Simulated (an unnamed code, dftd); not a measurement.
Species: CH₂F, charge 0, doublet. CH2F (SMILES [CH2]F, doublet).
B3LYP-D3(BJ)/def2-TZVP minimum from the unnamed code:
```
C
F 1 1.3401
H 1 1.0804 2 114.92
H 1 1.0804 3 124.90 2 152.91
```
Charge 0, spin multiplicity 2.

Wanted: enthalpy of formation at 298 K (by atomisation, with harmonic B3LYP-D3(BJ) thermal terms and the atoms' measured values of the G2/97 table; no spin-orbit terms), in kJ/mol. Radicals and triplets start from unrestricted determinants; spin-orbit coupling is neglected. Correlated methods leave the cores frozen. Rows without X2C or -DK are non-relativistic. CBS(X,Y): correlation extrapolated as X^-3, Hartree-Fock from the larger set (Q,5: extrapolated as (X+1)exp(-9√X)). A bracket is a step between two methods taken in the basis named. The functionals are non-relativistic, so their misses hold any scalar relativity. Double hybrids freeze cores in their MP2 part. '+ core + X2C': CCSD(T) terms for core correlation (cc-pwCVTZ) and scalar relativity (cc-pVTZ-DK). For partners of very few electrons the exact lower level stands in for a higher one.

| level | program | enthalpy of formation at 298 K (kJ/mol) | difference against the last row |
|---|---|---|---|
| r2SCAN-D3(BJ)/def2-TZVPD | unnamed code + dftd3 | -50.9 | -18.6 |
| r2SCAN-D4/def2-TZVPD | unnamed code + dftd4 | -50.8 | -18.5 |
| B3LYP-D4/def2-TZVPD | unnamed code + dftd4 | -41.1 | -8.8 |
| wB97M-V/def2-TZVPD | unnamed code | -33.3 | -1.0 |
| B2PLYP-D3(BJ)/def2-TZVPD | unnamed code + dftd3 | -24.9 | 7.4 |
| B2PLYP/def2-TZVPD | unnamed code | -23.1 | 9.2 |
| CCSD/cc-pVDZ | unnamed code | 93.9 | 126.2 |
| CCSD/cc-pVTZ | unnamed code | 22.1 | 54.4 |
| CCSD(T)/cc-pV5Z | unnamed code | -22.9 | 9.4 |
| CCSD(T)/CBS(cc-pVTZ,cc-pVQZ) + core + X2C | unnamed code | -31.4 | 0.9 |
| CCSD(T)/CBS(cc-pVQZ,cc-pV5Z) | unnamed code | -29.0 | 3.3 |
| CCSDT(Q)/cc-pVDZ | unnamed code | 81.4 | 113.7 |
| CCSDT(Q)/cc-pVTZ | unnamed code | 3.9 | 36.2 |
| CCSD(T)/CBS(cc-pVQZ,cc-pV5Z) + [CCSDT(Q) - CCSD(T)]/cc-pVTZ + core + X2C | unnamed code | -32.3 | 0.0 |
